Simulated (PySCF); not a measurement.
These 6 structures share the formula C4H5Cl. Method used: PBE0-D3(BJ)/def2-SVP geometry optimisation, gas phase (PySCF 2.14.0). One conformer each; no zero-point energy, no entropy. No frequencies were run at this level. Point groups hold within 0.08 Å.

Question: Order them by energy at this level, lowest first, and give relative energies in kJ/mol.
A. `[CH:1]#[C:2][CH2:3][CH2:4][Cl:5]` with C2–C3–C4–Cl5 180°
B. `C1(=CCl)CC1`
C. `C[C@H]1C=C1Cl`
D. `ClC1=CCC1`
E. `[CH2:1]=[C:2]=[CH:3][CH2:4][Cl:5]` with C2–C3–C4–Cl5 121°
F. `Cl[C@@H]1C=CC1`

Answer: D (0.0), F (13.5), B (43.7), E (48.3), A (64.7), C (111.4).

As drawn, the lowest has a four-membered ring, which the highest lacks; the highest has a three-membered ring, which the lowest lacks. Neighbours about 10 kJ/mol apart or less (ClC=C1CC1 and C=C=CCCl) can change places with a better method, another conformer or zero-point energy.

```
        SMILES      E (Eh)  E rel (kJ/mol)  dipole (D)  point group      A, B, C (MHz)
     ClC1=CCC1  -614.99211             0.0        1.50           Cs  12427, 2588, 2203
Cl[C@@H]1C=CC1  -614.98696            13.5        2.04            –  10533, 2814, 2457
     ClC=C1CC1  -614.97545            43.7        1.80           Cs  14354, 2047, 1836
      C=C=CCCl  -614.97371            48.3        1.97           C1  16292, 1573, 1535
       C#CCCCl  -614.96746            64.7        1.31           Cs  26789, 1490, 1437
 C[C@H]1C=C1Cl  -614.94968           111.4        0.95           C1   9414, 2386, 2037
```

Cost: 6 timed runs behind this (PBE0-D3(BJ)/def2-SVP geometry optimisation; inputs of 10 atoms) took 8.5 to 24 s of wall time each (median 13 s), on one thread of various Arm Neoverse and Intel Xeon processors (where recorded). Some hosts were shared, so the times are rough.
